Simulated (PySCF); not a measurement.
Predicted microwave data (PBE0-D3(BJ)/def2-SVP geometry optimisation, gas phase (PySCF)) for one isomer of C4H7NO:

- Rotational constants: A = 7235, B = 3476, C = 2491 MHz
- Dipole components: |μa| = 3.80 D, |μb| = 0.73 D, |μc| = 0.32 D
- Inertial defect: -12.38 u·Å²
- κ: -0.58

**Question.** Which structure is it? (One computed conformer of each.)
A. `[H]/[N:4]=[CH:3]\[C:2](=[CH2:1])[O:5][CH3:6]` with C1–C2–C3–N4 179°, C1–C2–O5–C6 0°
B. `[O:1]=[C:2]1[CH2:3][CH2:4][CH2:5][NH:6]1` with O1–C2–C3–C4 -167°, C2–C3–C4–C5 -27°, C3–C4–C5–N6 29°, C4–C5–N6–C2 -21° (2-pyrrolidinone)
C. `[CH2:1]=[N:2][C:3](=[O:4])[CH2:5][CH3:6]` with C1–N2–C3–O4 55°, N2–C3–C5–C6 178°
D. `[CH3:1][CH2:2][O:3][CH2:4][C:5]#[N:6]` with C1–C2–O3–C4 -68°, C2–O3–C4–C5 -62° (ethoxyacetonitrile)
E. `[CH3:1][O:2][CH2:3][CH2:4][C:5]#[N:6]` with C1–O2–C3–C4 -179°, O2–C3–C4–C5 -179° (3-methoxypropionitrile)

**Answer.** B. It is O=C1CCCN1, an asymmetric top, point group C1. The candidates at the same level (rigid rotor, commonest isotopes):

| SMILES | A (MHz) | B (MHz) | C (MHz) | μa (D) | μb (D) | μc (D) | Δ (u·Å²) | point group | rotor |
| --- | --- | --- | --- | --- | --- | --- | --- | --- | --- |
| O=C1CCCN1 | 7235 | 3476 | 2491 | 3.80 | 0.73 | 0.32 | -12.38 | C1 | asymmetric top |
| CCOCC#N | 7061 | 2161 | 1959 | 2.72 | 0.82 | 1.40 | -47.42 | C1 | near-prolate asymmetric top |
| COCCC#N | 18642 | 1420 | 1353 | 3.75 | 0.31 | 0.05 | -9.60 | – | near-prolate asymmetric top |
| C=NC(=O)CC | 8813 | 2286 | 1950 | 0.68 | 1.88 | 1.26 | -19.25 | C1 | near-prolate asymmetric top |
| [H]/N=C\C(=C)OC | 6316 | 2876 | 2001 | 3.46 | 0.66 | 0.00 | -3.25 | Cs | asymmetric top |

`CCOCC#N` has B 38 % too low; `C=NC(=O)CC` has B 34 % too low; `COCCC#N` has A 158 % too high; `[H]/N=C\C(=C)OC` has C 20 % too low. No structure here is proved a minimum.

Run times: 5 timed runs behind this (PBE0-D3(BJ)/def2-SVP geometry optimisation; inputs of 13 atoms) needed 17 to 81 s of wall time each (median 34 s), on one thread of AMD EPYC 7B13 or Arm Neoverse V2 (where recorded). Some hosts were shared, so the times are rough.
